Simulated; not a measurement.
Basis-set series for `CC1(F)C=C1`. Charge 0, multiplicity 1. All single points use the PBE0-D4/def2-TZVP geometry.

| functional | basis | functions | energy (Eh) | HOMO (eV) | LUMO (eV) |
| --- | --- | --- | --- | --- | --- |
| PBE0-D4 | def2-TZVPP | 225 | -255.01016 | -8.08 | -0.25 |
| PBE0-D4 | def2-QZVPP | 435 | -255.02400 | -8.11 | -0.33 |
| ωB97M-V | def2-TZVPP | 225 | -255.19394 | -10.37 | 1.91 |
| ωB97M-V | def2-QZVPP | 435 | -255.20703 | -10.40 | 1.73 |

Task: Give the rows for def2-SVP. (An estimate is asked.)

Result: Computed: 
```json
{"functional": "PBE0-D4", "basis": "def2-SVP", "functions": "95", "energy (Eh)": "-254.71945", "HOMO (eV)": "-7.98", "LUMO (eV)": "-0.06"}
{"functional": "ωB97M-V", "basis": "def2-SVP", "functions": "95", "energy (Eh)": "-254.89196", "HOMO (eV)": "-10.25", "LUMO (eV)": "2.24"}
```

Positive LUMOs are unbound and depend on the basis.

Wall times of runs on this molecule (10 atoms): PBE0-D4/def2-SVP single point, 1.5 s; PBE0-D4/def2-TZVP vibrational analysis, 3.4 min. They ran on 2 threads of Arm Neoverse V1. The hosts were shared with other jobs. The program was a development build.
